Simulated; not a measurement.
Input (wB97X-V/def2-TZVPD):

Input:
```yaml
crystal:
  periodic: [false, false, false]
  atoms:
    - {symbol: S, position_ang: [0.00049414, 0.06450114, 1.16622654]}
    - {symbol: C, position_ang: [-0.00143610, 1.37701627, 0.02005522]}
    - {symbol: C, position_ang: [0.00130320, -1.23742310, 0.00830037]}
    - {symbol: C, position_ang: [-0.00137378, 0.74802200, -1.22132953]}
    - {symbol: C, position_ang: [0.00011948, -0.68488477, -1.24455526]}
    - {symbol: H, position_ang: [0.00253092, -2.28684857, 0.26962575]}
    - {symbol: H, position_ang: [-0.00241967, 1.31834414, -2.14933417]}
    - {symbol: H, position_ang: [0.00030568, -1.27989620, -2.15474108]}
basis:
  gaussian:
    orbitals: def2-TZVPD
hamiltonian:
  xc: {name: wB97X-V}
total_charge: -1
output: {forces: true}
```

Output:

```
WARN dft: RAYON_NUM_THREADS=4 ignored (pool sized by the plan → 4); use --threads N
Functional definition: wB97X-V
integrals: 0.19 GiB planned
1145 factors; their error is unknown
integrals: 0.23 GiB planned
352 factors; integrals over basis functions are off by at most 3.9e-5 eV
mean field: 1.72 GiB planned
mean field evaluation 1: about -15027.3932 eV, gradient 3.1e1 eV
mean field evaluation 2: about -15027.6950 eV, gradient 3.1e1 eV
mean field evaluation 4: about -15030.0640 eV, gradient 2.2e0 eV
mean field evaluation 8: about -15030.0852 eV, gradient 1.2e-1 eV
mean field evaluation 16: about -15030.0901 eV, gradient 7.2e-3 eV
mean field -15030.09005945 eV, -552.3456219240 hartree, gradient 7.4e-5 eV, S^2 0.000000; 0 other end points of the search recorded, 0 dependent functions left out
the calculation of the forces begins
reference -15030.09005680 eV, -552.3456218265 hartree; 22, 22 occupied and 199, 199 virtual orbitals, 1145 factors
Total energy: -15030.09005680 eV, -552.3456218265 hartree
Atom 0 at     0.000494     0.064501     1.166227 Å, force    -0.000131    -0.055947    -0.393825 eV/Å
Atom 1 at    -0.001436     1.377016     0.020055 Å, force     0.000337    -0.280389     0.087526 eV/Å
Atom 2 at     0.001303    -1.237423     0.008300 Å, force    -0.000457     0.427798    -0.016240 eV/Å
Atom 3 at    -0.001374     0.748022    -1.221330 Å, force    -0.000037     0.097646     0.136087 eV/Å
Atom 4 at     0.000119    -0.684885    -1.244555 Å, force     0.000248    -0.118774     0.255566 eV/Å
Atom 5 at     0.002531    -2.286849     0.269626 Å, force     0.000101    -0.073222     0.049880 eV/Å
Atom 6 at    -0.002420     1.318344    -2.149334 Å, force    -0.000076     0.047160    -0.055684 eV/Å
Atom 7 at     0.000306    -1.279896    -2.154741 Å, force     0.000016    -0.044273    -0.063310 eV/Å
Dipole moment:     0.000877    -0.916320    -0.176818 e Å
```
